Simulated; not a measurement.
This script for the interaction energy of a dimer with the counterpoise correction of C2H3N, SMILES C=C=N with the Python package of the program (0.2.0) holds a mistake.

The script, `dimer.py`:
```python
# -*- coding: utf-8 -*-
import dft as az

FIRST = [
    ("C", (-0.6812, -0.0695, -0.58)),
    ("C", (0.1514, 0.1564, 0.3347)),
    ("N", (0.917, 0.3326, 1.1632)),
    ("H", (-0.6399, 0.5892, -1.4941)),
    ("H", (-1.5203, -0.7562, -0.4737)),
    ("H", (1.7732, -0.2524, 1.05)),
]
SECOND = [
    ("C", (-0.1317, -2.7402, 1.882)),
    ("C", (-1.0799, -3.3916, 1.3746)),
    ("N", (-1.9578, -3.9771, 0.9386)),
    ("H", (0.2892, -1.8833, 1.2822)),
    ("H", (0.3938, -3.0475, 2.7856)),
    ("H", (-2.8821, -3.5995, 1.2406)),
]

def energy(atoms, ghosts=()):
    molecule = az.Crystal.molecule()
    for symbol, xyz in atoms:
        molecule = molecule.atom(symbol, xyz)
    calc = (
        molecule.calculation()
        .basis(gaussian="def2-SVPD")
        .functional("PBE0", dispersion="d4")
    )
    deck = calc.input()
    if ghosts:
        deck = deck.set(az.key.basis.gaussian.ghost_atoms, [{"symbol": s, "position_ang": list(xyz)} for s, xyz in ghosts])
    return az.Session.from_dict(deck).plan().execute().report()["free_energy_ev"]


def main():
    both = energy(FIRST + SECOND)
    alone = energy(FIRST) + energy(SECOND)
    ghosted = energy(FIRST, SECOND) + energy(SECOND, FIRST)
    print(f"dimer {both:.6f} eV")
    print(f"interaction, uncorrected   {(both - alone):8.3f} eV")
    print(f"interaction, counterpoise  {(both - ghosted):8.3f} eV")
    print(f"basis-set superposition    {(alone - ghosted):8.3f} eV")


if __name__ == "__main__":
    main()
```

```console
$ python dimer.py
Traceback (most recent call last):
  File "dimer.py", line 47, in <module>
    main()
    ~~~~^^
  File "dimer.py", line 37, in main
    both = energy(FIRST + SECOND)
  File "dimer.py", line 33, in energy
    return az.Session.from_dict(deck).plan().execute().report()["free_energy_ev"]
           ~~~~~~~~~~~~~~~~~~~~~~~~~~~~~~~~~~~~~~~~~~~~~~~~~~^^
TypeError: 'dict' object is not callable
```

Why does it end like this?

The fault: report is a dict, not a method. The change:

```diff
--- before
+++ after
@@ -32,3 +32,3 @@
         deck = deck.set(az.key.basis.gaussian.ghost_atoms, [{"symbol": s, "position_ang": list(xyz)} for s, xyz in ghosts])
-    return az.Session.from_dict(deck).plan().execute().report()["free_energy_ev"]
+    return az.Session.from_dict(deck).plan().execute().report["free_energy_ev"]
```

After the fix:

```console
$ python dimer.py
dimer -7207.927378 eV
interaction, uncorrected      0.039 eV
interaction, counterpoise     0.070 eV
basis-set superposition       0.031 eV
```

Total energies depend on the basis set; only differences at equal settings carry meaning. The dimer is a generated trial pose of unrelaxed monomers, not a minimum, so the figure is no binding energy, and the basis set is small. Run time: 29 s on 1 thread of Arm Neoverse N1, on a shared host, peak memory 0.34 GiB.
